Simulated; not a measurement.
# Al2BH3: molecular dynamics

Aim: follow the molecule's vibrations and see whether its bonds hold. The start is relaxed first. Runs: 100 steps of 0.5 fs under a Nosé-Hoover thermostat at 1500 K; 100 steps of 0.5 fs under a Nosé-Hoover thermostat at 700 K; 100 steps of 0.25 fs at constant energy, with velocities drawn for 400 K. SMILES of the start: [BH]1[AlH][AlH]1.

Method: UKS PBE-D4/def2-SVP.

### 1 The starting structure

Bond lengths: B1–Al2 2.022 Å, B1–Al3 2.022 Å, Al2–Al3 2.688 Å, B1–H4 1.218 Å, Al2–H5 1.679 Å, Al3–H6 1.679 Å. Angles: B1–Al2–Al3 48.3°, B1–Al2–H5 169.1°, Al3–Al2–H5 141.4°, Al2–B1–Al3 83.3°, Al2–B1–H4 96.6°, Al3–B1–H4 96.6°, B1–Al3–Al2 48.3°, B1–Al3–H6 169.1°, Al2–Al3–H6 141.5°.

Coordinates:

```xyz
6

B    -0.6241   -1.1305   -0.3723
Al    1.0217   -0.0927   -0.9219
Al   -0.5208    0.0355    1.2763
H    -1.4299   -0.4466   -0.9780
H     2.3017    0.6905   -1.6745
H    -0.7486    0.9438    2.6704
```

### 2 Preparing the start

Input file input.yaml:

```yaml
crystal:
  periodic: [false, false, false]
  atoms:
    - { symbol: B, position_ang: [-0.62413, -1.13049, -0.37228] }
    - { symbol: Al, position_ang: [1.02174, -0.09271, -0.92188] }
    - { symbol: Al, position_ang: [-0.52079, 0.03555, 1.27627] }
    - { symbol: H, position_ang: [-1.42992, -0.44665, -0.97802] }
    - { symbol: H, position_ang: [2.3017, 0.69045, -1.67446] }
    - { symbol: H, position_ang: [-0.74861, 0.94385, 2.67038] }
magnetization:
  spin_polarized: true
basis:
  gaussian: { orbitals: def2-SVP }
hamiltonian:
  xc: pbe
  dispersion: d4
relax:
  f_tol: 0.02
  max_steps: 40
output:
  orbitals: {}
```

Run with:

```sh
> dft run input.yaml --threads 1 --pin off --max-ram 2048MiB --backend cpu --events-out ev --progress --plain --runs-dir out
```

Standard output, shortened:

```text
Warning: RAYON_NUM_THREADS=1 ignored (pool sized by the plan → 1); use --threads N
[...]
Functional definition: PBE
[...]
714 factors; their error is unknown
[...]
mean field -13902.38828351 eV, -510.9033460419 hartree, gradient 4.4e-5 eV, S^2 0.000000; 1 other end points of the search recorded, 0 dependent functions left out
[...]
reference -13902.38832269 eV, -510.9033474817 hartree; 17, 17 occupied and 48, 48 virtual orbitals, 714 factors
relax step   1: F+E_penalty+E_count = -13902.49081843 eV  Δ(F+E_penalty+E_count) = +0.000e0 eV  max|allowed force component| = 1.025e0 eV/Å  Δτ_max = 0.0000 Å  (36 SCF iters, accepted)
[...]
relax step   3: F+E_penalty+E_count = -13902.68510313 eV  Δ(F+E_penalty+E_count) = -2.675e-2 eV  max|allowed force component| = 2.283e-1 eV/Å  Δτ_max = 0.0577 Å  (30 SCF iters, accepted)
[...]
relax step   5: F+E_penalty+E_count = -13902.69724375 eV  Δ(F+E_penalty+E_count) = -5.937e-3 eV  max|allowed force component| = 2.308e-1 eV/Å  Δτ_max = 0.0751 Å  (32 SCF iters, accepted)
[...]
relax step   7: F+E_penalty+E_count = -13902.70545045 eV  Δ(F+E_penalty+E_count) = -3.722e-3 eV  max|allowed force component| = 2.416e-1 eV/Å  Δτ_max = 0.0379 Å  (32 SCF iters, accepted)
[...]
relax step   9: F+E_penalty+E_count = -13902.71039553 eV  Δ(F+E_penalty+E_count) = -8.413e-4 eV  max|allowed force component| = 2.044e-2 eV/Å  Δτ_max = 0.0291 Å  (32 SCF iters, accepted)
[...]
relax step  10: F+E_penalty+E_count = -13902.71051032 eV  Δ(F+E_penalty+E_count) = -1.148e-4 eV  max|allowed force component| = 7.039e-3 eV/Å  Δτ_max = 0.0127 Å  (32 SCF iters, accepted)
714 factors; their error is unknown
[...]
mean field -13902.60754241 eV, -510.9114036575 hartree, gradient 1.5e-5 eV, S^2 0.000000; 3 other end points of the search recorded, 0 dependent functions left out
[...]
reference -13902.60758152 eV, -510.9114050950 hartree; 17, 17 occupied and 48, 48 virtual orbitals, 714 factors
Total energy: -13902.71054943 eV, -510.9151890960 hartree
Atom 0 at    -0.567300    -0.911858    -0.344806 Å, force    -0.002936     0.002783    -0.003566 eV/Å
Atom 1 at     0.966187     0.111452    -1.075738 Å, force     0.005564     0.000768    -0.002688 eV/Å
Atom 2 at    -0.674219     0.247616     1.260330 Å, force    -0.000539     0.002224     0.007039 eV/Å
Atom 3 at    -1.561604    -0.758943    -1.052700 Å, force     0.002309    -0.002517     0.001709 eV/Å
Atom 4 at     2.442366     0.529270    -1.564534 Å, force    -0.003901    -0.001512     0.001023 eV/Å
Atom 5 at    -0.605438     0.782463     2.777458 Å, force    -0.000497    -0.001745    -0.003518 eV/Å
Dipole moment:     0.083559     0.293852     0.041468 e Å
```

Run time: 24 s. Hardware: 1 thread of Arm Neoverse V2, shared host; peak memory 0.14 GiB.

Relaxation path:

```
step  energy from step 1 (eV)  largest force component (eV/Å)
   1                   0.0000                          1.0252
   2                  -0.1675                          0.5043
   3                  -0.1943                          0.2283
   4                  -0.2005                          0.1246
   5                  -0.2064                          0.2308
   6                  -0.2109                          0.3267
   7                  -0.2146                          0.2416
   8                  -0.2187                          0.0423
   9                  -0.2196                          0.0204
  10                  -0.2197                          0.0070
```

Step 1 is the start.

After: Bond lengths: B1–Al2 1.983 Å, B1–Al3 1.983 Å, Al2–Al3 2.858 Å, B1–H4 1.230 Å, Al2–H5 1.610 Å, Al3–H6 1.610 Å. Angles: B1–Al2–Al3 43.9°, B1–Al2–H5 162.7°, Al3–Al2–H5 139.6°, Al2–B1–Al3 92.2°, Al2–B1–H4 110.4°, Al3–B1–H4 110.5°, B1–Al3–Al2 43.9°, B1–Al3–H6 162.7°, Al2–Al3–H6 139.6°.

### 3 Run 1

100 steps of 0.5 fs under a Nosé-Hoover thermostat at 1500 K, from the relaxed start.

Input file input.yaml:

```yaml
crystal:
  periodic: [false, false, false]
  atoms:
    - { symbol: B, position_ang: [-0.5673, -0.911858, -0.344806] }
    - { symbol: Al, position_ang: [0.966187, 0.111452, -1.075738] }
    - { symbol: Al, position_ang: [-0.674219, 0.247616, 1.26033] }
    - { symbol: H, position_ang: [-1.561604, -0.758943, -1.0527] }
    - { symbol: H, position_ang: [2.442366, 0.52927, -1.564534] }
    - { symbol: H, position_ang: [-0.605438, 0.782463, 2.777458] }
magnetization:
  spin_polarized: true
basis:
  gaussian: { orbitals: def2-SVP }
hamiltonian:
  xc: pbe
  dispersion: d4
md:
  timestep: 0.5
  n_steps: 100
  ensemble: nvt_nose_hoover
  temperature: 1500.0
  initial_velocities: maxwell_boltzmann
  seed: 923997
```

Run with:

```sh
> dft run input.yaml --threads 1 --pin off --max-ram 2048MiB --backend cpu --events-out ev --progress --plain --runs-dir out
```

Standard output, shortened:

```text
Warning: RAYON_NUM_THREADS=1 ignored (pool sized by the plan → 1); use --threads N
[...]
Functional definition: PBE
[...]
714 factors; their error is unknown
[...]
mean field -13902.60754462 eV, -510.9114037388 hartree, gradient 1.4e-5 eV, S^2 0.000000; 2 other end points of the search recorded, 0 dependent functions left out
[...]
reference -13902.60758394 eV, -510.9114051838 hartree; 17, 17 occupied and 48, 48 virtual orbitals, 714 factors
md step     0: t =     0.00 fs  T =  1500.0 K  F+E_penalty+E_count = -13902.71051253 eV  E_kin = 0.775560 eV  conserved = -13901.93495254 eV  (50 SCF iters)
[...]
md step    12: t =     6.00 fs  T =  1034.6 K  F+E_penalty+E_count = -13902.46885223 eV  E_kin = 0.534908 eV  conserved = -13901.93416560 eV  (33 SCF iters, 3 dispersion substeps)
[...]
md step    24: t =    12.00 fs  T =   620.8 K  F+E_penalty+E_count = -13902.25379828 eV  E_kin = 0.320955 eV  conserved = -13901.93417464 eV  (34 SCF iters, 3 dispersion substeps)
[...]
md step    36: t =    18.00 fs  T =   635.0 K  F+E_penalty+E_count = -13902.25982133 eV  E_kin = 0.328336 eV  conserved = -13901.93452275 eV  (34 SCF iters, 3 dispersion substeps)
[...]
md step    48: t =    24.00 fs  T =   686.6 K  F+E_penalty+E_count = -13902.28198062 eV  E_kin = 0.355017 eV  conserved = -13901.93380595 eV  (35 SCF iters, 3 dispersion substeps)
md step    49: t =    24.50 fs  T =   736.2 K  F+E_penalty+E_count = -13902.30733667 eV  E_kin = 0.380644 eV  conserved = -13901.93394377 eV  (35 SCF iters, 3 dispersion substeps)
```

### 4 The output, continued: dynamics from the start

Output, continued, shortened:

```text
md step    50: t =    25.00 fs  T =   794.7 K  F+E_penalty+E_count = -13902.33727118 eV  E_kin = 0.410867 eV  conserved = -13901.93410682 eV  (34 SCF iters, 3 dispersion substeps)
[...]
md step    62: t =    31.00 fs  T =   952.4 K  F+E_penalty+E_count = -13902.41109298 eV  E_kin = 0.492449 eV  conserved = -13901.93425840 eV  (34 SCF iters, 3 dispersion substeps)
[...]
md step    74: t =    37.00 fs  T =   925.8 K  F+E_penalty+E_count = -13902.38967976 eV  E_kin = 0.478668 eV  conserved = -13901.93477638 eV  (33 SCF iters, 3 dispersion substeps)
[...]
md step    86: t =    43.00 fs  T =   633.1 K  F+E_penalty+E_count = -13902.22957738 eV  E_kin = 0.327316 eV  conserved = -13901.93398641 eV  (35 SCF iters, 3 dispersion substeps)
[...]
md step    99: t =    49.50 fs  T =   858.5 K  F+E_penalty+E_count = -13902.33391809 eV  E_kin = 0.443861 eV  conserved = -13901.93415179 eV  (36 SCF iters, 3 dispersion substeps)
[...]
md step   100: t =    50.00 fs  T =   843.0 K  F+E_penalty+E_count = -13902.32475156 eV  E_kin = 0.435854 eV  conserved = -13901.93403359 eV  (48 SCF iters, 3 dispersion substeps)
Total energy: -13902.32479022 eV, -510.9010127064 hartree
Atom 0 at    -0.565616    -1.005337    -0.324841 Å, force     0.140035    -0.378142    -1.393419 eV/Å
Atom 1 at     0.894121     0.169485    -1.026100 Å, force    -0.947161    -0.843483     0.325621 eV/Å
Atom 2 at    -0.565173     0.213363     1.180232 Å, force    -1.156120     1.873362     1.492676 eV/Å
Atom 3 at    -1.749450    -0.559268    -0.437445 Å, force     0.242646    -0.018231     0.305379 eV/Å
Atom 4 at     2.425809     0.160053    -1.035984 Å, force     1.071233     0.265521    -0.243322 eV/Å
Atom 5 at    -1.408952     1.317976     2.234878 Å, force     0.649367    -0.899027    -0.486936 eV/Å
Dipole moment:     0.108306     0.302916     0.038770 e Å
```

It took 3.6 min on 1 thread of Arm Neoverse V2, shared host; peak memory 0.12 GiB.

### 5 Frames and traces

One step in 6; energies are changes from step 0:

```
time (fs)  T (K)  potential energy change (meV/atom)  conserved energy change (meV/atom)
      0.0   1500                                 0.0                                0.00
      3.0   1218                                24.4                                0.16
      6.0   1035                                40.3                                0.13
      9.0    928                                49.5                                0.09
     12.0    621                                76.1                                0.13
     15.0    415                                94.0                                0.21
     18.0    635                                75.1                                0.07
     21.0    671                                72.3                                0.11
     24.0    687                                71.4                                0.19
     27.0   1022                                42.9                                0.06
     30.0   1034                                42.6                                0.07
     33.0    817                                62.1                                0.19
     36.0    909                                54.7                                0.07
     39.0    787                                66.0                                0.08
     42.0    575                                85.0                                0.21
     45.0    820                                64.5                                0.08
     48.0    905                                58.2                                0.09
     50.0    843                                64.3                                0.15
```

time (fs), T (K) and a bar:
```
      0.0       1500 ##############################
      2.0       1349 ##########################
      4.5       1079 ##################
      6.5       1029 #################
      8.5        962 ###############
     11.0        735 #########
     13.0        514 ###
     15.0        415 
     17.5        591 #####
     19.5        706 ########
     21.5        649 ######
     24.0        687 ########
     26.0        919 ##############
     28.5       1088 ###################
     30.5        996 ################
     32.5        837 ############
     35.0        859 ############
     37.0        926 ##############
     39.0        787 ##########
     41.5        571 ####
     43.5        679 #######
     45.5        856 ############
     48.0        905 ##############
     50.0        843 ############
```

### 6 Frames from the trajectory

Extended XYZ, with forces in eV/Å:

```xyz
6
time_fs=6.0 T=1035 dE=0.2417
B    -0.593   -0.974   -0.420   -0.102    0.623    0.763
Al    0.965    0.105   -1.046    0.545    0.515   -0.859
Al   -0.643    0.272    1.266   -0.065   -0.930   -1.365
H    -1.706   -0.717   -0.952    0.501    0.054    0.170
H     2.406    0.746   -1.772   -0.833   -0.524    0.649
H    -0.943    0.711    2.733   -0.046    0.262    0.641
6
time_fs=12.5 T=565 dE=0.4856
B    -0.618   -1.020   -0.474    1.033    0.856    1.219
Al    0.968    0.104   -1.024   -1.485   -0.269   -0.162
Al   -0.612    0.286    1.258   -0.766   -0.793    0.180
H    -1.737   -0.637   -0.799   -0.176    0.237   -0.071
H     2.124    0.813   -1.787    0.819    0.128   -0.067
H    -1.284    0.708    2.828    0.576   -0.159   -1.099
6
time_fs=19.0 T=696 dE=0.4198
B    -0.613   -1.032   -0.484    0.252    1.102    1.075
Al    0.953    0.101   -1.007   -0.940    0.172   -0.460
Al   -0.591    0.287    1.248   -0.379   -1.203   -1.056
H    -1.761   -0.491   -0.653    0.551   -0.090    0.178
H     2.093    0.901   -1.793    0.399   -0.178    0.210
H    -1.429    0.664    2.571    0.117    0.198    0.054
6
time_fs=25.0 T=795 dE=0.3732
B    -0.595   -1.010   -0.457    0.598    0.296    0.981
Al    0.926    0.099   -0.996    0.663    1.009   -0.985
Al   -0.576    0.272    1.226    0.134   -1.213   -1.470
H    -1.650   -0.360   -0.465   -0.376    0.201    0.057
H     2.227    0.933   -1.744   -0.601   -0.743    0.636
H    -1.541    0.697    2.349   -0.419    0.449    0.781
6
time_fs=31.0 T=952 dE=0.2994
B    -0.565   -0.976   -0.400   -0.699   -0.014    0.423
Al    0.905    0.109   -0.996    0.071    0.444   -0.312
Al   -0.562    0.244    1.188   -1.107    0.272    1.096
H    -1.603   -0.202   -0.265    0.066   -0.498   -0.371
H     2.219    0.751   -1.512    0.695    0.088   -0.206
H    -1.724    0.848    2.325    0.974   -0.292   -0.630
6
time_fs=37.5 T=913 dE=0.3284
B    -0.551   -0.943   -0.325   -0.477   -1.177   -1.093
Al    0.884    0.128   -1.002    1.148    0.381   -0.412
Al   -0.560    0.217    1.161   -0.173    1.183    1.910
H    -1.575   -0.196   -0.195   -0.459   -0.421   -0.615
H     2.416    0.545   -1.299   -0.173   -0.063   -0.099
H    -1.614    0.932    2.125    0.133    0.097    0.308
6
time_fs=44.0 T=728 dE=0.4330
B    -0.556   -0.952   -0.290   -0.186   -1.466   -2.175
Al    0.880    0.151   -1.013    1.672   -0.211   -0.174
Al   -0.561    0.205    1.160   -0.278    1.450    1.550
H    -1.684   -0.354   -0.333    0.194   -0.161    0.130
H     2.579    0.342   -1.145   -1.105    0.021   -0.090
H    -1.465    1.085    2.060   -0.299    0.367    0.760
6
time_fs=50.0 T=843 dE=0.3858
B    -0.566   -1.005   -0.325    0.140   -0.378   -1.393
Al    0.894    0.170   -1.026   -0.947   -0.844    0.326
Al   -0.565    0.213    1.180   -1.156    1.873    1.493
H    -1.749   -0.559   -0.437    0.243   -0.018    0.305
H     2.426    0.160   -1.036    1.071    0.266   -0.243
H    -1.409    1.318    2.235    0.649   -0.899   -0.487
```

Reading of run 1. Against a set 1500 K the second half averages 854 K with a spread of 133 K; 60 meV/atom has gone into potential energy, and a thermostat that acts over some 100 fs has not made it up in 50 fs. The conserved energy strays from its start by at most 0.22 meV/atom, 0.3 % of the mean kinetic energy, so a step of 0.5 fs is short enough over this time. The bonds all hold.

### 7 Run 2

100 steps of 0.5 fs under a Nosé-Hoover thermostat at 700 K, starting from the last frame of an earlier run, with new velocities.

Input file input.yaml:

```yaml
crystal:
  periodic: [false, false, false]
  atoms:
    - { symbol: B, position_ang: [-0.565616, -1.005337, -0.324841] }
    - { symbol: Al, position_ang: [0.894121, 0.169485, -1.0261] }
    - { symbol: Al, position_ang: [-0.565173, 0.213363, 1.180232] }
    - { symbol: H, position_ang: [-1.74945, -0.559268, -0.437445] }
    - { symbol: H, position_ang: [2.425809, 0.160053, -1.035984] }
    - { symbol: H, position_ang: [-1.408952, 1.317976, 2.234878] }
magnetization:
  spin_polarized: true
basis:
  gaussian: { orbitals: def2-SVP }
hamiltonian:
  xc: pbe
  dispersion: d4
md:
  timestep: 0.5
  n_steps: 100
  ensemble: nvt_nose_hoover
  temperature: 700.0
  initial_velocities: maxwell_boltzmann
  seed: 842625
  nose_hoover: { tau: 50.0, chain_length: 5 }
```

Run with:

```sh
> dft run input.yaml --threads 1 --pin off --max-ram 2048MiB --backend cpu --events-out ev --progress --plain --runs-dir out
```

Standard output, shortened:

```text
Warning: RAYON_NUM_THREADS=1 ignored (pool sized by the plan → 1); use --threads N
[...]
Functional definition: PBE
[...]
714 factors; their error is unknown
[...]
mean field -13902.21940043 eV, -510.8971397032 hartree, gradient 1.1e-5 eV, S^2 0.000000; 2 other end points of the search recorded, 0 dependent functions left out
[...]
reference -13902.21943881 eV, -510.8971411137 hartree; 17, 17 occupied and 48, 48 virtual orbitals, 714 factors
md step     0: t =     0.00 fs  T =   700.0 K  F+E_penalty+E_count = -13902.32474964 eV  E_kin = 0.361928 eV  conserved = -13901.96282164 eV  (48 SCF iters)
[...]
md step    12: t =     6.00 fs  T =   770.8 K  F+E_penalty+E_count = -13902.36218413 eV  E_kin = 0.398516 eV  conserved = -13901.96337333 eV  (38 SCF iters, 3 dispersion substeps)
[...]
md step    24: t =    12.00 fs  T =   857.3 K  F+E_penalty+E_count = -13902.40765909 eV  E_kin = 0.443283 eV  conserved = -13901.96329129 eV  (38 SCF iters, 3 dispersion substeps)
[...]
md step    36: t =    18.00 fs  T =   845.2 K  F+E_penalty+E_count = -13902.40455392 eV  E_kin = 0.436979 eV  conserved = -13901.96282548 eV  (34 SCF iters, 3 dispersion substeps)
[...]
md step    48: t =    24.00 fs  T =   877.0 K  F+E_penalty+E_count = -13902.42904890 eV  E_kin = 0.453438 eV  conserved = -13901.96343375 eV  (33 SCF iters, 3 dispersion substeps)
md step    49: t =    24.50 fs  T =   842.7 K  F+E_penalty+E_count = -13902.41208660 eV  E_kin = 0.435730 eV  conserved = -13901.96339618 eV  (33 SCF iters, 3 dispersion substeps)
```

### 8 The output, continued: dynamics from the last frame of an earlier run

The log, continued, shortened:

```text
md step    50: t =    25.00 fs  T =   800.6 K  F+E_penalty+E_count = -13902.39100962 eV  E_kin = 0.413949 eV  conserved = -13901.96333184 eV  (33 SCF iters, 3 dispersion substeps)
[...]
md step    62: t =    31.00 fs  T =   582.3 K  F+E_penalty+E_count = -13902.28475601 eV  E_kin = 0.301081 eV  conserved = -13901.96325954 eV  (33 SCF iters, 3 dispersion substeps)
[...]
md step    74: t =    37.00 fs  T =   555.7 K  F+E_penalty+E_count = -13902.27587285 eV  E_kin = 0.287336 eV  conserved = -13901.96282202 eV  (33 SCF iters, 3 dispersion substeps)
[...]
md step    86: t =    43.00 fs  T =   893.4 K  F+E_penalty+E_count = -13902.45805313 eV  E_kin = 0.461926 eV  conserved = -13901.96359427 eV  (33 SCF iters, 3 dispersion substeps)
[...]
md step    99: t =    49.50 fs  T =   617.3 K  F+E_penalty+E_count = -13902.32377057 eV  E_kin = 0.319177 eV  conserved = -13901.96331689 eV  (33 SCF iters, 3 dispersion substeps)
[...]
md step   100: t =    50.00 fs  T =   630.5 K  F+E_penalty+E_count = -13902.33127594 eV  E_kin = 0.325987 eV  conserved = -13901.96338632 eV  (48 SCF iters, 3 dispersion substeps)
Total energy: -13902.33131533 eV, -510.9012524996 hartree
Atom 0 at    -0.534829    -0.759681    -0.218093 Å, force     0.772687    -1.348929    -3.068305 eV/Å
Atom 1 at     1.021830     0.070532    -1.177518 Å, force    -0.739440    -0.151059     0.360983 eV/Å
Atom 2 at    -0.722598     0.237915     1.291568 Å, force    -0.083060     1.363794     2.193935 eV/Å
Atom 3 at    -1.737011    -0.738466    -0.547878 Å, force     0.334589     0.011152    -0.090330 eV/Å
Atom 4 at     2.485080     0.635673    -1.588512 Å, force    -0.144007    -0.138867     0.078310 eV/Å
Atom 5 at    -1.015421     0.378600     2.825927 Å, force    -0.140769     0.263909     0.525407 eV/Å
Dipole moment:     0.179608     0.292590    -0.038196 e Å
```

Wall time 3.8 min (1 thread of Arm Neoverse V2, shared host); peak memory 0.12 GiB.

(Part 1 of 2 ends here.)
